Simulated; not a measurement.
Pulling on the C1–S2 bond in CH4S (SMILES CS) (multiplicity 1 held, fragments rigid). Energies count from the point at 1.823 Å.
Geometry at that point (charge 0, multiplicity 1):
```xyz
6

C     -1.06958    -0.43496     0.07831
S      0.58509     0.31877    -0.05436
H     -1.21400    -0.90357     1.04945
H     -1.78307     0.38051    -0.02709
H     -1.24093    -1.15564    -0.71845
H      1.29399    -0.81181     0.09604
```

R- and RO- levels are restricted; in cc, def2 and unpolarised 6-31G sets they are followed outwards from rest. Unrestricted levels (U-) break spin symmetry where that is lower. Active spaces are followed from a long bond inwards. Levels need not reach the same state.

Frozen-core correlation.

Codes used: the program with Gaussian orbitals. Values without a source in brackets are computed.

### Question
Give the energy at R = 5.834 Å at the level R-MP2/cc-pV(T+d)Z.

### Answer
359 kJ/mol

### Question
What is the computed energy at R = 5.834 Å (FIC-MRCISD+Q on CASSCF(4,3)/cc-pV(T+d)Z)?

### Answer
344 kJ/mol

### Question
Give the energy at R = 5.834 Å at the level U-wB97X-V/cc-pV(T+d)Z.

### Answer
367 kJ/mol

Doubts at one or more of the structures used: a spin-contaminated determinant (U-wB97X-V/cc-pV(T+d)Z); a restricted determinant that unrestricted orbitals would lower (R-MP2/cc-pV(T+d)Z); active orbitals that take no part (FIC-MRCISD+Q on CASSCF(4,3)/cc-pV(T+d)Z).
